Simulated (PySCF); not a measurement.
Compound: N-methylpropionamide, C4H9NO.
Z-matrix (Å and degrees, PBE0-D3(BJ)/def2-TZVP geometry), rows numbered from 1:
```
C 
C   1  1.5140
C   2  1.5179  1  112.66
O   3  1.2148  2  122.84  1    -6.23
N   3  1.3576  2  114.28  1   174.17
C   5  1.4388  3  122.85  2   178.86
H   1  1.0917  2  110.63  3   179.38
H   1  1.0901  2  110.78  3    58.80
H   1  1.0907  2  110.92  3   -60.11
H   2  1.0961  1  110.62  3  -120.73
H   2  1.0956  1  110.84  3   121.96
H   5  1.0046  3  118.12  2    -0.52
H   6  1.0934  5  111.47  3   119.07
H   6  1.0934  5  111.45  3  -119.16
H   6  1.0888  5  107.39  3    -0.04
```

Computed at PBE0/pcSseg-2 (PySCF, non-relativistic), with Q(17O) = −0.0256 b, Q(14N) = 0.02044 b: O4, 17O (I = 5/2): χzz = 9.440 MHz, η = 0.006; N5, 14N (I = 1): χzz = -4.694 MHz, η = 0.099.

Question: Where would the pure quadrupole (NQR) lines of 17O at O4 fall for the rigid, isolated species?

Answer: From the eigenvalues of H = χ/[4I(2I − 1)] × [3Iz² − I(I + 1) + η(Ix² − Iy²)], steps between neighbouring levels, labelled as for η = 0: ±1/2↔±3/2 1.416 MHz, ±3/2↔±5/2 2.832 MHz (amide oxygen).

Question: Where would the pure quadrupole (NQR) lines of 14N at N5 fall for the rigid, isolated species?

Answer: From ν± = (3/4)|χ|(1 ± η/3) and ν0 = |χ|η/2: ν+ 3.637 MHz, ν− 3.404 MHz, ν0 0.233 MHz (amide nitrogen).

In a crystal, neighbours and librations shift these lines. One conformer (not necessarily the lowest) at the PBE0-D3(BJ)/def2-TZVP geometry, without solvent, vibrations or thermal averaging.

Run time: the PBE0/pcSseg-2 NMR shielding run behind this (15 atoms in its input) took 58 s on one thread of Arm Neoverse V1, with a peak memory of 1.4 GiB. The host was shared, so the time is rough.
